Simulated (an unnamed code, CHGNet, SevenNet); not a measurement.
1T (CdI2-type) HfTe₂: properties by level of theory

| level (code) | equilibrium lattice constant a (Å) | lattice parameter c (Å) | formation enthalpy (eV/atom) |
|---|---|---|---|
| CHGNet 0.3.0 | 3.960 | 8.952 | -1.090 |
| SevenNet-l3i5 | 4.001 | 6.935 | -0.827 |
| RPBE (unnamed code) | 4.040 | 9.043 | -0.851 |
| PBEsol-D3(BJ) (unnamed code) | 3.784 | 6.405 | -0.809 |

Caveats: an element that serves as reference has a cell well above its measured volume (RPBE); the cell comes from a level without a dispersion term, which matters for the spacing of layers, chains or molecules (RPBE, and CHGNet 0.3.0 and SevenNet-l3i5 through their PBE and PBE+U training data); the cell moved over 20 % in volume from the published cell (CHGNet 0.3.0, RPBE); the energies of CHGNet 0.3.0 can hold anion corrections fitted to measured formation enthalpies (CHGNet 0.3.0); the relaxation could not lower the start's symmetry, so the cell can be a saddle point above a distorted one (CHGNet 0.3.0, SevenNet-l3i5, RPBE, PBEsol-D3(BJ)). The unnamed code's density-functional and Hartree–Fock values are scalar-relativistic unless marked +SOC, with PAW data made under PBE.

The computed numbers hold no vibrational or temperature effects.

The unnamed code is a program for electronic structure.
